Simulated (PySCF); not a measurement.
# C2H5Al (SMILES C=[CH][AlH2]): BCCD(T)/6-31G

Aim: the energy difference between two shapes of C2H5Al at BCCD(T)/6-31G, from 2 runs. Input form: a Python script.

The results are computed with PySCF 2.14.0.

3 further runs of the same task are left out: 3 set aside as unsound or not needed.

### Step 1. The molecule

The species is C2H5Al (8 atoms), meant as a singlet with charge 0. As SMILES, `C=[CH][AlH2]`. Geometry: relaxed at PBE0-D4/def2-TZVP.

Bond lengths: C1–C2 1.337 Å, C2–Al3 1.938 Å, C1–H4 1.089 Å, C1–H5 1.089 Å, C2–H6 1.090 Å, Al3–H7 1.588 Å, Al3–H8 1.588 Å. Angles: C1–C2–Al3 119.6°, C1–C2–H6 116.7°, Al3–C2–H6 123.7°, C2–C1–H4 121.7°, C2–C1–H5 123.0°, C2–Al3–H7 122.1°, C2–Al3–H8 116.8°, H4–C1–H5 115.3°, H7–Al3–H8 121.2°.

### Step 2. The energy at BCCD(T)/6-31G

File geometry.xyz:

```xyz
8

C     -1.029900     0.829200    -0.357000
C      0.199000     0.651000     0.138100
Al     0.930800    -1.139300     0.262000
H     -1.636900    -0.008600    -0.695500
H     -1.495000     1.809300    -0.451900
H      0.735600     1.546100     0.452700
H      2.384000    -1.417900     0.837700
H      0.004400    -2.327000    -0.241900
```

File job.py:

```python
from pyscf import gto, cc
from pyscf.cc.bccd import bccd_kernel_

molecule = gto.Mole()
molecule.atom = 'geometry.xyz'
molecule.verbose = 3
molecule.symmetry = True
molecule.basis = '6-31g'
molecule.max_memory = 1860
molecule.charge = 0
molecule.spin = 0
molecule.build()

calc0 = molecule.RHF()
calc0.kernel()

mycc = cc.CCSD(calc0, frozen=7).run()
mycc = bccd_kernel_(mycc, diis=True)
e_t = mycc.ccsd_t()
etot = mycc.e_tot + e_t
print('E = %.10f Eh' % etot)
```

Run with:

```
$ OMP_NUM_THREADS=1 python job.py
```

Log:

```text
converged SCF energy = -320.455612454736
E(CCSD) = -320.7040000836619  E_corr = -0.2483876289262044
BCCD loop starts.

******** <class 'pyscf.cc.ccsd.CCSD'> ********
CC2 = 0
CCSD nocc = 8, nmo = 34
frozen orbitals 7
max_cycle = 50
direct = 0
conv_tol = 1e-07
conv_tol_normt = 1e-05
diis_space = 6
diis_start_cycle = 0
diis_start_energy_diff = 1e+09
Init E_corr(CCSD) = -0.248286638405101
cycle = 1  E_corr(CCSD) = -0.252904856054573  dE = -0.00461821765  norm(t1,t2) = 0.0351905
cycle = 2  E_corr(CCSD) = -0.251420719174604  dE = 0.00148413688  norm(t1,t2) = 0.00735342
cycle = 3  E_corr(CCSD) = -0.251299374984203  dE = 0.00012134419  norm(t1,t2) = 0.00315876
cycle = 4  E_corr(CCSD) = -0.251149886736627  dE = 0.000149488248  norm(t1,t2) = 0.000690749
cycle = 5  E_corr(CCSD) = -0.251122629594646  dE = 2.7257142e-05  norm(t1,t2) = 0.000259667
cycle = 6  E_corr(CCSD) = -0.251120807644596  dE = 1.82195005e-06  norm(t1,t2) = 6.97278e-05
cycle = 7  E_corr(CCSD) = -0.25111893630738  dE = 1.87133722e-06  norm(t1,t2) = 2.522e-05
cycle = 8  E_corr(CCSD) = -0.25111847135654  dE = 4.64950841e-07  norm(t1,t2) = 7.20593e-06
cycle = 9  E_corr(CCSD) = -0.25111845167536  dE = 1.96811799e-08  norm(t1,t2) = 2.37638e-06
CCSD converged
E(CCSD) = -320.70362724813  E_corr = -0.2511184516753597
BCC iter:    0  E:    -320.703627248130  dE:    3.728e-04  |t1|:    2.392e-03

******** <class 'pyscf.cc.ccsd.CCSD'> ********
CC2 = 0
CCSD nocc = 8, nmo = 34
frozen orbitals 7
max_cycle = 50
direct = 0
conv_tol = 1e-07
conv_tol_normt = 1e-05
diis_space = 6
diis_start_cycle = 0
diis_start_energy_diff = 1e+09
Init E_corr(CCSD) = -0.251059671091636
cycle = 1  E_corr(CCSD) = -0.250980257269813  dE = 7.94138218e-05  norm(t1,t2) = 0.00268018
cycle = 2  E_corr(CCSD) = -0.251012587134674  dE = -3.23298649e-05  norm(t1,t2) = 0.000349699
cycle = 3  E_corr(CCSD) = -0.251011132406314  dE = 1.45472836e-06  norm(t1,t2) = 0.000134964
cycle = 4  E_corr(CCSD) = -0.251013835571099  dE = -2.70316478e-06  norm(t1,t2) = 4.96998e-05
cycle = 5  E_corr(CCSD) = -0.251014786453338  dE = -9.50882239e-07  norm(t1,t2) = 1.05984e-05
cycle = 6  E_corr(CCSD) = -0.251014896036704  dE = -1.09583366e-07  norm(t1,t2) = 2.79578e-06
cycle = 7  E_corr(CCSD) = -0.251014907219846  dE = -1.11831419e-08  norm(t1,t2) = 7.87025e-07
CCSD converged
E(CCSD) = -320.7036406356042  E_corr = -0.2510149072198458
BCC iter:    1  E:    -320.703640635604  dE:   -1.339e-05  |t1|:    5.095e-04

******** <class 'pyscf.cc.ccsd.CCSD'> ********
CC2 = 0
CCSD nocc = 8, nmo = 34
frozen orbitals 7
max_cycle = 50
direct = 0
conv_tol = 1e-07
conv_tol_normt = 1e-05
diis_space = 6
diis_start_cycle = 0
diis_start_energy_diff = 1e+09
Init E_corr(CCSD) = -0.251020952148948
cycle = 1  E_corr(CCSD) = -0.25103419945193  dE = -1.3247303e-05  norm(t1,t2) = 0.000539865
cycle = 2  E_corr(CCSD) = -0.251028663064979  dE = 5.53638695e-06  norm(t1,t2) = 6.01557e-05
cycle = 3  E_corr(CCSD) = -0.251029050899347  dE = -3.87834368e-07  norm(t1,t2) = 2.74954e-05
cycle = 4  E_corr(CCSD) = -0.251028847050068  dE = 2.03849279e-07  norm(t1,t2) = 1.11222e-05
cycle = 5  E_corr(CCSD) = -0.251028721656359  dE = 1.2539371e-07  norm(t1,t2) = 2.18001e-06
cycle = 6  E_corr(CCSD) = -0.251028681976131  dE = 3.9680228e-08  norm(t1,t2) = 6.97954e-07
CCSD converged
E(CCSD) = -320.7036387304635  E_corr = -0.2510286819761305
BCC iter:    2  E:    -320.703638730464  dE:    1.905e-06  |t1|:    3.892e-05

******** <class 'pyscf.cc.ccsd.CCSD'> ********
CC2 = 0
CCSD nocc = 8, nmo = 34
frozen orbitals 7
max_cycle = 50
direct = 0
conv_tol = 1e-07
conv_tol_normt = 1e-05
diis_space = 6
diis_start_cycle = 0
diis_start_energy_diff = 1e+09
Init E_corr(CCSD) = -0.251028857185369
cycle = 1  E_corr(CCSD) = -0.25102901723916  dE = -1.60053791e-07  norm(t1,t2) = 4.02827e-05
cycle = 2  E_corr(CCSD) = -0.251029001008145  dE = 1.62310155e-08  norm(t1,t2) = 4.80316e-06
CCSD converged
E(CCSD) = -320.7036387364298  E_corr = -0.2510290010081445
BCC iter:    3  E:    -320.703638736430  dE:   -5.966e-09  |t1|:    2.674e-06
CCSD(T) correction = -0.00738881046721142
E = -320.7110275469 Eh
```

Wall time 2.9 s (1 thread of Arm Neoverse V1, shared host); peak memory 0.13 GiB.

### Step 3. The distorted shape, same level

File input.xyz:

```xyz
8

C     -0.975924     0.789751    -0.410070
C      0.199851     0.693720     0.160153
Al     0.888007    -1.152235     0.339125
H     -1.631835     0.003295    -0.749814
H     -1.438804     1.847127    -0.377678
H      0.773212     1.630639     0.444075
H      2.383560    -1.324649     0.807589
H      0.082239    -2.235006    -0.266476
```

File calc.py:

```python
from pyscf import gto, scf, cc
from pyscf.cc.bccd import bccd_kernel_

mol = gto.Mole()
mol.atom = 'input.xyz'
mol.max_memory = 1860
mol.charge = 0
mol.basis = '6-31g'
mol.symmetry = True
mol.verbose = 3
mol.build()

mf = scf.RHF(mol)
mf.kernel()

mycc = cc.CCSD(mf, frozen=7).run()
mycc = bccd_kernel_(mycc, diis=True)
e_t = mycc.ccsd_t()
energy = mycc.e_tot + e_t
print('E(%s) = %.9f' % ('BCCD(T)', energy))
```

Run with:

```
$ OMP_NUM_THREADS=1 python calc.py
```

Log:

```text
converged SCF energy = -320.437310545831
E(CCSD) = -320.6866373259971  E_corr = -0.2493267801657662
BCCD loop starts.

******** <class 'pyscf.cc.ccsd.CCSD'> ********
CC2 = 0
CCSD nocc = 8, nmo = 34
frozen orbitals 7
max_cycle = 50
direct = 0
conv_tol = 1e-07
conv_tol_normt = 1e-05
diis_space = 6
diis_start_cycle = 0
diis_start_energy_diff = 1e+09
Init E_corr(CCSD) = -0.24923386280024
cycle = 1  E_corr(CCSD) = -0.25375700963697  dE = -0.00452314684  norm(t1,t2) = 0.0346696
cycle = 2  E_corr(CCSD) = -0.252314464874672  dE = 0.00144254476  norm(t1,t2) = 0.00727461
cycle = 3  E_corr(CCSD) = -0.252178774969019  dE = 0.000135689906  norm(t1,t2) = 0.00315548
cycle = 4  E_corr(CCSD) = -0.252034540273373  dE = 0.000144234696  norm(t1,t2) = 0.000695565
cycle = 5  E_corr(CCSD) = -0.252008694395192  dE = 2.58458782e-05  norm(t1,t2) = 0.000267771
cycle = 6  E_corr(CCSD) = -0.252007930733901  dE = 7.63661291e-07  norm(t1,t2) = 7.87908e-05
cycle = 7  E_corr(CCSD) = -0.252006522926994  dE = 1.40780691e-06  norm(t1,t2) = 3.16924e-05
cycle = 8  E_corr(CCSD) = -0.252006172743066  dE = 3.50183928e-07  norm(t1,t2) = 1.2338e-05
cycle = 9  E_corr(CCSD) = -0.252006183921419  dE = -1.11783532e-08  norm(t1,t2) = 5.8273e-06
CCSD converged
E(CCSD) = -320.6862649048391  E_corr = -0.2520061839214192
BCC iter:    0  E:    -320.686264904839  dE:    3.724e-04  |t1|:    1.956e-03

******** <class 'pyscf.cc.ccsd.CCSD'> ********
CC2 = 0
CCSD nocc = 8, nmo = 34
frozen orbitals 7
max_cycle = 50
direct = 0
conv_tol = 1e-07
conv_tol_normt = 1e-05
diis_space = 6
diis_start_cycle = 0
diis_start_energy_diff = 1e+09
Init E_corr(CCSD) = -0.251954050883338
cycle = 1  E_corr(CCSD) = -0.251879562096041  dE = 7.44887873e-05  norm(t1,t2) = 0.00202779
cycle = 2  E_corr(CCSD) = -0.251908464163165  dE = -2.89020671e-05  norm(t1,t2) = 0.000289863
cycle = 3  E_corr(CCSD) = -0.251907696290516  dE = 7.67872649e-07  norm(t1,t2) = 0.00010337
cycle = 4  E_corr(CCSD) = -0.251910340248186  dE = -2.64395767e-06  norm(t1,t2) = 3.60922e-05
cycle = 5  E_corr(CCSD) = -0.25191121086195  dE = -8.70613764e-07  norm(t1,t2) = 9.76043e-06
cycle = 6  E_corr(CCSD) = -0.251911218696874  dE = -7.83492365e-09  norm(t1,t2) = 2.53845e-06
CCSD converged
E(CCSD) = -320.6862774378865  E_corr = -0.2519112186968737
BCC iter:    1  E:    -320.686277437887  dE:   -1.253e-05  |t1|:    3.358e-04

******** <class 'pyscf.cc.ccsd.CCSD'> ********
CC2 = 0
CCSD nocc = 8, nmo = 34
frozen orbitals 7
max_cycle = 50
direct = 0
conv_tol = 1e-07
conv_tol_normt = 1e-05
diis_space = 6
diis_start_cycle = 0
diis_start_energy_diff = 1e+09
Init E_corr(CCSD) = -0.251916644878846
cycle = 1  E_corr(CCSD) = -0.251927608316298  dE = -1.09634375e-05  norm(t1,t2) = 0.000359105
cycle = 2  E_corr(CCSD) = -0.251923010653281  dE = 4.59766302e-06  norm(t1,t2) = 3.97169e-05
cycle = 3  E_corr(CCSD) = -0.251923275457491  dE = -2.64804211e-07  norm(t1,t2) = 1.66287e-05
cycle = 4  E_corr(CCSD) = -0.251923105966655  dE = 1.69490836e-07  norm(t1,t2) = 6.27843e-06
cycle = 5  E_corr(CCSD) = -0.251922999971879  dE = 1.05994777e-07  norm(t1,t2) = 1.52173e-06
cycle = 6  E_corr(CCSD) = -0.251922970614035  dE = 2.93578434e-08  norm(t1,t2) = 5.17506e-07
CCSD converged
E(CCSD) = -320.6862757143683  E_corr = -0.2519229706140353
BCC iter:    2  E:    -320.686275714368  dE:    1.724e-06  |t1|:    3.453e-05

******** <class 'pyscf.cc.ccsd.CCSD'> ********
CC2 = 0
CCSD nocc = 8, nmo = 34
frozen orbitals 7
max_cycle = 50
direct = 0
conv_tol = 1e-07
conv_tol_normt = 1e-05
diis_space = 6
diis_start_cycle = 0
diis_start_energy_diff = 1e+09
Init E_corr(CCSD) = -0.251922940438392
cycle = 1  E_corr(CCSD) = -0.251922735483794  dE = 2.04954598e-07  norm(t1,t2) = 3.59384e-05
cycle = 2  E_corr(CCSD) = -0.251922874028941  dE = -1.38545146e-07  norm(t1,t2) = 4.03825e-06
cycle = 3  E_corr(CCSD) = -0.251922852089544  dE = 2.19393961e-08  norm(t1,t2) = 1.85461e-06
CCSD converged
E(CCSD) = -320.6862757672819  E_corr = -0.2519228520895445
BCC iter:    3  E:    -320.686275767282  dE:   -5.291e-08  |t1|:    2.023e-06
CCSD(T) correction = -0.00738038643402895
E(BCCD(T)) = -320.693656154
```

Run time: 2.8 s. Hardware: 1 thread of Arm Neoverse V1, shared host; peak memory 0.12 GiB.

### Step 4. Summary of results

Level: BCCD(T)/6-31G, 7 core orbitals frozen.

| quantity | value |
| --- | --- |
| first shape: total energy | -320.71103 Eh |
| first shape: correlation energy (7 core orbitals frozen) | -255.4 mEh |
| first shape: (T) correction | -7.39 mEh |
| distorted shape: total energy | -320.69366 Eh |
| distorted shape: correlation energy (7 core orbitals frozen) | -256.3 mEh |
| distorted shape: (T) correction | -7.38 mEh |
| energy change with the atoms displaced | 0.473 eV |

With the atoms displaced the energy rises by 0.47 eV (10.9 kcal/mol). The first shape isn't relaxed at this level, so the change isn't measured from a minimum. The triples (first shape) make up 2.9 % of the correlation energy. The triples (distorted shape) make up 2.9 % of the correlation energy.
